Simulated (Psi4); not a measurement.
**NO (nitric oxide) at UMP2/6-311+G(d,p) (density fitting with cc-pvdz-jkfit, density fitting for correlation, sweep point 2)**

What is the vertical ionisation energy of NO (nitric oxide) at UMP2/6-311+G** (density fitting with cc-pvdz-jkfit, density fitting for correlation, sweep point 2)? Input form: a Python script.

The calculation is run with Psi4 1.11.

2 further runs of the same task are left out: 2 set aside as unsound or not needed.

## 1. Starting point

The species is NO (2 atoms), meant as a doublet with charge 0. As SMILES, `[N]=O`. Geometry: relaxed at PBE0-D4/def2-TZVP.

Bond lengths: N1–O2 1.140 Å.

## 2. A single-point energy at UMP2/6-311+G(d,p) (density fitting with cc-pvdz-jkfit, density fitting for correlation, sweep point 2)

job.py

```python
import psi4

psi4.set_memory(1600000000)
psi4.set_num_threads(1)
psi4.core.set_output_file('output.dat', False)

molecule = psi4.geometry("""
0 2
N     -0.483620     0.177030    -0.243990
O      0.483620    -0.177030     0.243990
symmetry c1
""")

psi4.set_options({
    'basis': '6-311+G**',
    'reference': 'uhf',
    'puream': True,
    'scf_type': 'df',
    'num_frozen_docc': 2,
    'df_basis_scf': 'cc-pvdz-jkfit',
    'maxiter': 100,
})

energy_value = psi4.energy('mp2')
print(f'mp2 energy: {energy_value:.10f} Eh')
```

Started as:

```console
python job.py
```

output.dat, cut to the lines that bear on the results:

```text
[...]
  Running in c1 symmetry.
[...]
  Nuclear repulsion =   26.000310596404550
[...]
  Multiplicity = 2
[...]
  Nalpha       = 8
  Nbeta        = 7
[...]
    Number of basis functions: 44
[...]
   @DF-UHF iter   1:  -129.26164365936560   -7.31867e-01   4.93975e-03 DIIS/ADIIS
[...]
   @DF-UHF iter  17:  -129.28468141286959   -2.04636e-12   7.78552e-09 DIIS
[...]
   @S^2 Observed:                7.852722685E-01
[...]
    Orbital Energies [Eh]
    ---------------------
    Alpha Occupied:
       1A    -20.704592     2A    -15.736780     3A     -1.632279
       4A     -0.969821     5A     -0.798120     6A     -0.705175
       7A     -0.656285     8A     -0.424366
    Alpha Virtual:
       9A      0.074415    10A      0.113506    11A      0.157886
      12A      0.164918    13A      0.174108    14A      0.259191
      15A      0.284866    16A      0.300811    17A      0.427853
      18A      0.615397    19A      0.894070    20A      0.927676
      21A      0.961791    22A      1.191029    23A      1.230711
      24A      1.265414    25A      1.273696    26A      1.737390
[...]
  @DF-UHF Final Energy:  -129.28468141286959
   => Energetics <=
    Nuclear Repulsion Energy =             26.0003105964045496
    One-Electron Energy =                -228.1192821495847056
    Two-Electron Energy =                  72.8342901403105856
    Total Energy =                       -129.2846814128695883
  UHF NO Occupations:
  HONO-2 :    6  A 1.9967781
  HONO-1 :    7  A 1.9876323
[...]
 Multipole Moments:
 ------------------------------------------------------------------------------------
     Multipole            Electronic (a.u.)      Nuclear  (a.u.)        Total (a.u.)
 ------------------------------------------------------------------------------------
 L = 1.  Multiply by 2.5417464519 to convert [e a0] to [Debye]
 Dipole X            :          0.0000000            0.0000000            0.0000000
 Dipole Y            :          0.0000000            0.0000000            0.0000000
 Dipole Z            :         -0.1137196            0.0043215           -0.1093981
 Magnitude           :                                                    0.1093981
[...]
```

On the terminal:

```text
mp2 energy: -129.6245594810 Eh
```

Wall time 3.9 s (1 thread of Intel Xeon at 2.70GHz, shared host); peak memory 0.19 GiB.

## 3. The singlet cation

calc.py

```python
import psi4

psi4.set_memory('1600 MB')
psi4.set_num_threads(1)
psi4.core.set_output_file('no.out', False)

m = psi4.geometry("""
1 1
N     -0.483620     0.177030    -0.243990
O      0.483620    -0.177030     0.243990
symmetry c1
""")

options = {'reference': 'rhf', 'puream': True, 'scf_type': 'df', 'num_frozen_docc': 2, 'df_basis_scf': 'cc-pvdz-jkfit'}
psi4.set_options(options)

e, wfn = psi4.energy('mp2/6-311+G**', return_wfn=True)
print(f'total energy {e:.8f} hartree = {e * 27.211386:.5f} eV')
```

Started as:

```console
python calc.py
```

no.out, cut to the lines that bear on the results:

```text
[...]
  Running in c1 symmetry.
[...]
  Nuclear repulsion =   26.000310596404550
[...]
  Multiplicity = 1
[...]
  Nalpha       = 7
  Nbeta        = 7
[...]
    Number of basis functions: 44
[...]
   @DF-RHF iter   1:  -128.84018338138915   -3.10407e-01   8.88372e-03 DIIS/ADIIS
[...]
   @DF-RHF iter  10:  -128.91272303023266   -1.13687e-13   2.47973e-09 DIIS
[...]
    Orbital Energies [Eh]
    ---------------------
    Doubly Occupied:
       1A    -21.213809     2A    -16.269370     3A     -2.080295
       4A     -1.360584     5A     -1.130330     6A     -1.103314
       7A     -1.103314
[...]
  @DF-RHF Final Energy:  -128.91272303023266
   => Energetics <=
    Nuclear Repulsion Energy =             26.0003105964045496
    One-Electron Energy =                -221.3040366112541051
    Two-Electron Energy =                  66.3910029846169039
    Total Energy =                       -128.9127230302326552
[...]
 Multipole Moments:
 ------------------------------------------------------------------------------------
     Multipole            Electronic (a.u.)      Nuclear  (a.u.)        Total (a.u.)
 ------------------------------------------------------------------------------------
 L = 1.  Multiply by 2.5417464519 to convert [e a0] to [Debye]
 Dipole X            :          0.0000000            0.0000000            0.0000000
 Dipole Y            :          0.0000000            0.0000000            0.0000000
 Dipole Z            :         -0.3807348            0.0043215           -0.3764133
 Magnitude           :                                                    0.3764133
[...]
```

The script printed:

```text
total energy -129.30244706 hartree = -3518.49880 eV
```

Wall time 2.5 s (1 thread of Intel Xeon at 2.70GHz, shared host); peak memory 0.19 GiB.

## 4. What came out

At UMP2/6-311+G** (density fitting with cc-pvdz-jkfit, density fitting for correlation, sweep point 2), 2 core orbitals frozen:

```
                                                              quantity          value
                                              doublet NO: total energy  -129.62456 Eh
doublet NO: HOMO energy (Hartree–Fock orbitals) (highest over α and β)      -11.55 eV
 doublet NO: LUMO energy (Hartree–Fock orbitals) (lowest over α and β)        2.02 eV
               doublet NO: correlation energy (2 core orbitals frozen)     -339.9 mEh
                         doublet NO: ⟨S²⟩ of the reference determinant          0.785
                                          singlet cation: total energy  -129.30245 Eh
                   singlet cation: HOMO energy (Hartree–Fock orbitals)      -30.02 eV
                   singlet cation: LUMO energy (Hartree–Fock orbitals)       -8.80 eV
                 singlet cation: HOMO–LUMO gap (Hartree–Fock orbitals)       21.22 eV
           singlet cation: correlation energy (2 core orbitals frozen)     -389.7 mEh
                    vertical ionisation energy (to the singlet cation)       8.765 eV
```

Removing an electron at fixed nuclei costs 8.77 eV (846 kJ/mol). 
